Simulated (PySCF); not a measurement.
Molecule: benzyl fluoride, C$_{7}$H$_{7}$F.

Atom-mapped SMILES (the numbers label the heavy atoms): `[F:1][CH2:2][c:3]1[cH:4][cH:5][cH:6][cH:7][cH:8]1` (H(Xn): hydrogen on atom n).

Geometry PBE0-D3(BJ)/def2-SVP throughout; GIAO in PySCF, gas phase, one conformer, non-relativistic; equivalent atoms averaged; functional PBE0.

For orientation, pcSseg-0 gives these shifts δ (against CFCl3, TMS at the same level): F1 -277.6, C3 146.0, C5/C7 138.8, C6 137.4, C4/C8 133.5, C2 88.0, H(C6) 7.24, H(C4)/H(C8) 7.22, H(C2) 5.88 ppm.

A run gave: F1 -237.8, C3 139.5, C5/C7 127.2, C6 125.5, C4/C8 121.3, C2 80.1, H(C6) 7.49, H(C4)/H(C8) 7.59, H(C2) 5.70 ppm (shifts δ (against CFCl3, TMS at the same level)).

Problem. Which basis set was used in that run?
A. pcSseg-1
B. cc-pVDZ
C. aug-cc-pVDZ
D. 6-31G

Solution. C. H(C4)/H(C8) tells them apart best: aug-cc-pVDZ gives 7.59, cc-pVDZ gives 7.24, 6-31G gives 7.36, pcSseg-1 gives 7.41 ppm.

Timing: 5 timed runs behind this (inputs of 15 atoms) needed 7.8 to 36 s of wall time each (median 17 s), on one thread (processor not recorded). For example: PBE0/pcSseg-0 NMR shielding, 7.8 s; PBE0/aug-cc-pVDZ NMR shielding, 36 s. This isn't a like-for-like benchmark.
